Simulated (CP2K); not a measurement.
# BPH5F (SMILES [BH3-][PH2+]F) at GFN2-xTB

What is the energy difference between two shapes of BPH5F at GFN2-xTB? 

The results are computed with CP2K 2026.2.

6 further runs of the same task are left out: 3 that didn't finish, 3 set aside as unsound or not needed.

## (1) The system as given

BPH5F has 8 atoms, charge 0, and is taken as a singlet. SMILES: `[BH3-][PH2+]F`. The coordinates come from a GFN2-xTB relaxation.

Bond lengths: B1–P2 1.898 Å, P2–F3 1.617 Å, B1–H4 1.190 Å, B1–H5 1.190 Å, B1–H6 1.187 Å, P2–H7 1.396 Å, P2–H8 1.395 Å. Some angles: B1–P2–F3 111.9°, B1–P2–H7 125.3°, B1–P2–H8 125.4°, F3–P2–H7 95.1°, F3–P2–H8 95.1°, P2–B1–H4 104.6°, P2–B1–H5 104.5°, P2–B1–H6 105.6°, H7–P2–H8 96.7°, H4–B1–H5 114.0°.

## (2) Energy and forces at GFN2-xTB

File molecule.xyz:

```xyz
8

B     -0.525110     0.874630    -0.448000
P      0.288000    -0.609520     0.411990
F      1.529250    -1.194390    -0.442790
H     -0.897030     0.447050    -1.494090
H      0.345720     1.680310    -0.536530
H     -1.410660     1.211300     0.267460
H      0.983450    -0.558610     1.620810
H     -0.313620    -1.850770     0.621140
```

File run.py:

```python
import numpy as np
from ase.io import read
from ase.calculators.cp2k import CP2K

atoms = read("molecule.xyz")
atoms.set_cell([12.9, 13.5, 13.1])
atoms.center()
template = """
&FORCE_EVAL
   METHOD Quickstep
   &DFT
      &QS
         METHOD XTB
         EPS_DEFAULT 1.0E-10
         &XTB
            GFN_TYPE TBLITE
            &TBLITE
               METHOD GFN2
            &END TBLITE
            CHECK_ATOMIC_CHARGES F
         &END XTB
      &END QS
      &POISSON
         PERIODIC NONE
         POISSON_SOLVER ANALYTIC
      &END POISSON
      &SCF
         SCF_GUESS ATOMIC
         EPS_SCF 1.0E-06
         MAX_SCF 150
         ADDED_MOS 2
         &DIAGONALIZATION
            ALGORITHM STANDARD
         &END DIAGONALIZATION
         &MIXING
            METHOD DIRECT_P_MIXING
            ALPHA 0.4
         &END MIXING
         &SMEAR ON
            METHOD FERMI_DIRAC
            ELECTRONIC_TEMPERATURE [K] 300
         &END SMEAR
      &END SCF
      &PRINT
         &MOMENTS
            PERIODIC F
            REFERENCE COM
            MAX_MOMENT 1
         &END MOMENTS
         &MO ON
            ENERGIES T
            OCCUPATION_NUMBERS T
            NDIGITS 6
            &EACH
               QS_SCF 0
            &END EACH
            ADD_LAST NUMERIC
         &END MO
         &HIRSHFELD OFF
         &END HIRSHFELD
      &END PRINT
   &END DFT
   &SUBSYS
   &END SUBSYS
&END FORCE_EVAL
"""
calculator = CP2K(command="cp2k.psmp -s", label="gas", inp=template, basis_set=None, basis_set_file=None, potential_file=None, pseudo_potential=None, xc=None, cutoff=None, max_scf=None, charge=None, uks=False,
            force_eval_method=None, print_level="LOW", poisson_solver=None, stress_tensor=False)
atoms.calc = calculator
print("E / eV:", round(atoms.get_potential_energy(), 6))
forces = atoms.get_forces()
print(np.array2string(forces, precision=5, suppress_small=True))
print("largest force / (eV/A): %.4f" % np.linalg.norm(forces, axis=1).max())
```

On the command line:

```console
$ OMP_NUM_THREADS=1 python run.py
```

Log:

```text
E / eV: -301.151475
[[ 0.00325 -0.00962  0.00491]
 [ 0.00675  0.00392 -0.00307]
 [-0.00447  0.00114  0.00427]
 [-0.00029 -0.00062 -0.00228]
 [ 0.00223  0.00554 -0.00179]
 [-0.00247  0.00109  0.00285]
 [-0.00538 -0.00177 -0.00664]
 [ 0.00037  0.00031  0.00174]]
largest force / (eV/A): 0.0113
```

gas.out, shortened:

```text
CP2K| version string:                                       CP2K version 2026.2
[...]
 GLOBAL| Method name                                                        CP2K
[...]
 GLOBAL| Run type                                                   ENERGY_FORCE
[...]
 *** WARNING in qs_kind_types.F:2330 :: Information provided in the input ***
 *** file regarding BASIS for KIND <B> will be ignored!                   ***
 *** WARNING in qs_kind_types.F:2330 :: Information provided in the input ***
 *** file regarding BASIS for KIND <P> will be ignored!                   ***
 *** WARNING in qs_kind_types.F:2330 :: Information provided in the input ***
 *** file regarding BASIS for KIND <F> will be ignored!                   ***
 *** WARNING in qs_kind_types.F:2330 :: Information provided in the input ***
 *** file regarding BASIS for KIND <H> will be ignored!                   ***
[...]
                             - Atoms:                                          8
[...]
                             - Spherical basis functions:                     22
[...]
 Number of electrons:                                                         20
[...]
  *** SCF run converged in    12 steps ***
[...]
  Fermi energy:                                                -0.24929159277075
[...]
 TB_DIPOLE| Moment [Debye]         -0.15019391      -1.39362585       1.99144620
 TB_DIPOLE| Derivative [a.u.]       0.00000000       0.00000000       0.00000000
[...]
 ENERGY| Total FORCE_EVAL ( QS ) energy [hartree]            -11.067113561043962
[...]
```

It took 0.88 s on 1 thread of Arm Neoverse V1, shared host.

## (3) The distorted shape

File molecule.xyz:

```xyz
8

B     -0.525938     0.672350    -0.486483
P      0.159620    -0.761705     0.307746
F      1.456898    -1.154080    -0.354482
H     -0.797275     0.364964    -1.519374
H      0.292432     1.760106    -0.480726
H     -1.344229     1.263538     0.120463
H      0.925631    -0.500616     1.596655
H     -0.246526    -1.868099     0.720204
```

File cp2k_ase.py:

```python
import numpy as np
from ase.io import read
from ase.calculators.cp2k import CP2K

atoms = read("molecule.xyz")
atoms.set_cell([12.8, 13.6, 13.1])
atoms.center()
cp2k_input = """
&FORCE_EVAL
   METHOD QS
   &DFT
      &QS
         METHOD XTB
         EPS_DEFAULT 1.0E-10
         &XTB
            GFN_TYPE TBLITE
            &TBLITE
               METHOD GFN2
            &END TBLITE
            CHECK_ATOMIC_CHARGES F
         &END XTB
      &END QS
      &POISSON
         PERIODIC NONE
         POISSON_SOLVER ANALYTIC
      &END POISSON
      &SCF
         SCF_GUESS ATOMIC
         EPS_SCF 1.0E-06
         MAX_SCF 150
         ADDED_MOS 2
         &DIAGONALIZATION
            ALGORITHM STANDARD
         &END DIAGONALIZATION
         &MIXING
            METHOD DIRECT_P_MIXING
            ALPHA 0.4
         &END MIXING
         &SMEAR ON
            METHOD FERMI_DIRAC
            ELECTRONIC_TEMPERATURE [K] 300
         &END SMEAR
      &END SCF
      &PRINT
         &MOMENTS
            PERIODIC F
            REFERENCE COM
            MAX_MOMENT 1
         &END MOMENTS
         &MO ON
            ENERGIES T
            OCCUPATION_NUMBERS T
            NDIGITS 6
            &EACH
               QS_SCF 0
            &END EACH
            ADD_LAST NUMERIC
         &END MO
         &HIRSHFELD OFF
         &END HIRSHFELD
      &END PRINT
   &END DFT
   &SUBSYS
   &END SUBSYS
&END FORCE_EVAL
"""
calc = CP2K(command="cp2k.psmp -s", label="qs", inp=cp2k_input, basis_set=None, basis_set_file=None, potential_file=None, pseudo_potential=None, xc=None, cutoff=None, max_scf=None, charge=None, uks=False,
            force_eval_method=None, print_level="LOW", poisson_solver=None, stress_tensor=False)
atoms.calc = calc
e = atoms.get_potential_energy()
f = atoms.get_forces()
print(f"energy = {e:.6f} eV")
print("forces (eV/angstrom):")
for s, v in zip(atoms.get_chemical_symbols(), f):
    print(f"{s:2s} {v[0]:10.5f} {v[1]:10.5f} {v[2]:10.5f}")
```

On the command line:

```console
$ OMP_NUM_THREADS=1 python cp2k_ase.py
```

Log:

```text
energy = -299.744046 eV
forces (eV/angstrom):
B     0.42277    4.23974    0.72590
P     1.15362    4.89766    3.49282
F     2.82999   -1.45726   -2.14993
H    -0.69717   -0.38605   -2.08824
H    -0.08803   -2.05134   -0.21119
H    -0.88552   -0.81161    0.23515
H    -1.16647   -0.16513   -1.00940
H    -1.56918   -4.26601    1.00489
```

qs.out, shortened:

```text
CP2K| version string:                                       CP2K version 2026.2
[...]
 GLOBAL| Method name                                                        CP2K
[...]
 GLOBAL| Run type                                                   ENERGY_FORCE
[...]
 *** WARNING in qs_kind_types.F:2330 :: Information provided in the input ***
 *** file regarding BASIS for KIND <B> will be ignored!                   ***
 *** WARNING in qs_kind_types.F:2330 :: Information provided in the input ***
 *** file regarding BASIS for KIND <P> will be ignored!                   ***
 *** WARNING in qs_kind_types.F:2330 :: Information provided in the input ***
 *** file regarding BASIS for KIND <F> will be ignored!                   ***
 *** WARNING in qs_kind_types.F:2330 :: Information provided in the input ***
 *** file regarding BASIS for KIND <H> will be ignored!                   ***
[...]
                             - Atoms:                                          8
[...]
                             - Spherical basis functions:                     22
[...]
 Number of electrons:                                                         20
[...]
  *** SCF run converged in    11 steps ***
[...]
  Fermi energy:                                                -0.25786932223154
[...]
 TB_DIPOLE| Moment [Debye]         -0.58462430      -2.54881555       1.24743217
 TB_DIPOLE| Derivative [a.u.]       0.00000000       0.00000000       0.00000000
[...]
 ENERGY| Total FORCE_EVAL ( QS ) energy [hartree]            -11.015391467119823
[...]
```

It took 0.88 s on 1 thread of Arm Neoverse V1, shared host.

## (4) Summary of results

Level: GFN2-xTB.

| quantity | value |
| --- | --- |
| first shape: total energy | -11.06711 Eh |
| first shape: dipole moment (from atomic charges alone) | 2.44 D |
| first shape: HOMO energy | -10.79 eV |
| first shape: LUMO energy | -5.89 eV |
| first shape: HOMO–LUMO gap | 4.90 eV |
| distorted shape: total energy | -11.01539 Eh |
| distorted shape: dipole moment (from atomic charges alone) | 2.90 D |
| distorted shape: HOMO energy | -10.07 eV |
| distorted shape: LUMO energy | -6.12 eV |
| distorted shape: HOMO–LUMO gap | 3.94 eV |
| energy change with the atoms displaced | 1.407 eV |

What this shows: With the atoms displaced the energy rises by 1.41 eV (32 kcal/mol). The dipole (first shape) comes from point charges on the atoms alone, without atomic dipoles, so it is partial. The dipole (distorted shape) comes from point charges on the atoms alone, without atomic dipoles, so it is partial.
